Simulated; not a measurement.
We consider rock-salt YN, described by RPBE (plane waves, PAW).

Numerical settings: plane-wave cutoff 520 eV, 12×12×12 k mesh, Fermi–Dirac smearing 0.01 eV, scalar-relativistic PAW data made under PBE.

The cell has the measured lattice: a = 4.877 Å, b = 4.877 Å, c = 4.877 Å, α = 90.00°, β = 90.00°, γ = 90.00°.

Problem. What does this level give for the band gap, smallest direct gap on the k points sampled and Γ–Γ gap?

Solution. 
- band gap = 0.23 eV
- smallest direct gap on the k points sampled = 0.61 eV
- Γ–Γ gap = 3.19 eV

Note: cell and atoms aren't relaxed at this level (pressure 6.2 GPa).

Spin–orbit coupling is not included.

The computed numbers hold no vibrational or temperature effects.
